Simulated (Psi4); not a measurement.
**HBS (hydrogen boron sulfide) at B3LYP/def2-SVP (sweep point 5)**

What is the vertical ionisation energy of HBS (hydrogen boron sulfide) at B3LYP/def2-SVP (sweep point 5)? 

Program for the calculation: Psi4 1.11.

4 further runs of the same task are left out: 4 set aside as unsound or not needed.

## (1) Starting point

HBS: 3 atoms, total charge 0, spin state singlet. SMILES: `B=S`. Geometry: relaxed at PBE0-D4/def2-TZVP.

Bond lengths: B1–S2 1.598 Å, B1–H3 1.175 Å. Angles: S2–B1–H3 180.0°.

## (2) A single-point energy at B3LYP/def2-SVP (sweep point 5)

Contents of bhs.dat:

```
memory 1.6 GB

molecule {
  0 1
  B     -0.038660    -0.014560     0.134750
  S      0.399170     0.147640    -1.393290
  H     -0.360510    -0.133080     1.258530
  symmetry c1
}

set {
  reference rks
  puream true
  scf_type pk
  dft_radial_points 75
  dft_spherical_points 302
}

energy_value, wavefunction = energy('b3lyp/def2-SVP', return_wfn=True)
```

Launch:

```bash
psi4 -n 1 bhs.dat bhs.out
```

bhs.out (excerpt; [...] marks lines left out):

```text
[...]
  Running in c1 symmetry.
[...]
  Nuclear repulsion =   31.801084826958359
[...]
  Multiplicity = 1
[...]
  Nalpha       = 11
  Nbeta        = 11
[...]
    Number of basis functions: 37
[...]
   @RKS iter   1:  -423.46350200503707   -3.08637e-01   8.09040e-03 ADIIS/DIIS
[...]
   @RKS iter   7:  -423.52840579996791   -2.31528e-08   8.55912e-07 DIIS
[...]
    Orbital Energies [Eh]
    ---------------------
    Doubly Occupied:
       1A    -88.841623     2A     -7.938503     3A     -6.817787
       4A     -5.903538     5A     -5.902686     6A     -5.902686
       7A     -0.729708     8A     -0.478845     9A     -0.381881
      10A     -0.300203    11A     -0.300203
[...]
  @RKS Final Energy:  -423.52840579996791
   => Energetics <=
    Nuclear Repulsion Energy =             31.8010848269583590
    One-Electron Energy =                -646.3841186112867945
    Two-Electron Energy =                 215.3019707460685197
    DFT Exchange-Correlation Energy =     -24.2473427617079409
    Empirical Dispersion Energy =           0.0000000000000000
    VV10 Nonlocal Energy =                  0.0000000000000000
    Total Energy =                       -423.5284057999679135
[...]
 Multipole Moments:
 ------------------------------------------------------------------------------------
     Multipole            Electronic (a.u.)      Nuclear  (a.u.)        Total (a.u.)
 ------------------------------------------------------------------------------------
 L = 1.  Multiply by 2.5417464519 to convert [e a0] to [Debye]
 Dipole X            :          0.5821980           -1.0652455           -0.4830475
 Dipole Y            :          0.0597313           -0.1098397           -0.0501084
 Dipole Z            :         -0.0000000            0.0000000           -0.0000000
 Magnitude           :                                                    0.4856396
[...]
```

Run time: 3.6 s. Hardware: 1 thread of Intel Xeon at 2.70GHz, shared host; peak memory 0.26 GiB.

## (3) The doublet cation, same level

Contents of calc.in:

```
memory 1600 MB

molecule molecule1 {
  1 2
  B     -0.038660    -0.014560     0.134750
  S      0.399170     0.147640    -1.393290
  H     -0.360510    -0.133080     1.258530
  symmetry c1
}

set {
  reference uks
  puream true
  scf_type pk
  dft_radial_points 75
  dft_spherical_points 302
  maxiter 100
}

energy_value, wavefunction = energy("b3lyp/def2-SVP", return_wfn=True)
print_variables()
```

Launch:

```bash
psi4 calc.in calc.out -n 1
```

calc.out:

```text
[...]
  Running in c1 symmetry.
[...]
  Nuclear repulsion =   31.801084826958359
[...]
  Multiplicity = 2
[...]
  Nalpha       = 11
  Nbeta        = 10
[...]
    Number of basis functions: 37
[...]
   @UKS iter   1:  -423.08854379169281    6.63213e-02   4.75721e-03 ADIIS/DIIS
[...]
   @UKS iter   8:  -423.11612464237476   -4.55423e-08   7.20378e-07 DIIS
[...]
   @S^2 Observed:                7.524770068E-01
[...]
    Orbital Energies [Eh]
    ---------------------
    Alpha Occupied:
       1A    -89.203540     2A     -8.298737     3A     -7.142667
       4A     -6.274132     5A     -6.260537     6A     -6.257897
       7A     -1.087632     8A     -0.756584     9A     -0.692164
      10A     -0.655086    11A     -0.616479
    Alpha Virtual:
      12A     -0.342062    13A     -0.323389    14A     -0.176990
      15A     -0.091480    16A     -0.015026    17A      0.032999
      18A      0.042362    19A      0.076162    20A      0.278154
      21A      0.298175    22A      0.299643    23A      0.301125
      24A      0.306714    25A      0.339160    26A      0.436639
[...]
  @UKS Final Energy:  -423.11612464237476
   => Energetics <=
    Nuclear Repulsion Energy =             31.8010848269583590
    One-Electron Energy =                -638.9867812530769697
    Two-Electron Energy =                 208.0816108834629290
    DFT Exchange-Correlation Energy =     -24.0120390997190860
    Empirical Dispersion Energy =           0.0000000000000000
    VV10 Nonlocal Energy =                  0.0000000000000000
    Total Energy =                       -423.1161246423747571
[...]
 Multipole Moments:
 ------------------------------------------------------------------------------------
     Multipole            Electronic (a.u.)      Nuclear  (a.u.)        Total (a.u.)
 ------------------------------------------------------------------------------------
 L = 1.  Multiply by 2.5417464519 to convert [e a0] to [Debye]
 Dipole X            :          0.1415268           -1.0652455           -0.9237188
 Dipole Y            :          0.0138032           -0.1098397           -0.0960366
 Dipole Z            :         -0.0000000            0.0000000           -0.0000000
 Magnitude           :                                                    0.9286977
[...]
```

Run time: 3.9 s. Hardware: 1 thread of Intel Xeon at 2.70GHz, shared host; peak memory 0.26 GiB.

## (4) Outcome

Level: B3LYP/def2-SVP (sweep point 5).

| quantity | value |
| --- | --- |
| singlet HBS: total energy | -423.52841 Eh |
| singlet HBS: dipole moment | 1.23 D |
| singlet HBS: HOMO energy | -8.17 eV |
| singlet HBS: LUMO energy | -1.12 eV |
| singlet HBS: HOMO–LUMO gap | 7.05 eV |
| doublet cation: total energy | -423.11612 Eh |
| doublet cation: HOMO energy (highest over α and β) | -16.45 eV |
| doublet cation: LUMO energy (lowest over α and β) | -14.27 eV |
| doublet cation: ⟨S²⟩ | 0.752 |
| vertical ionisation energy (to the doublet cation) | 11.219 eV |

What this shows: Removing an electron at fixed nuclei costs 11.22 eV (1082 kJ/mol). The negative HOMO energy of the first species, 8.17 eV, lies 3.05 eV below that difference.
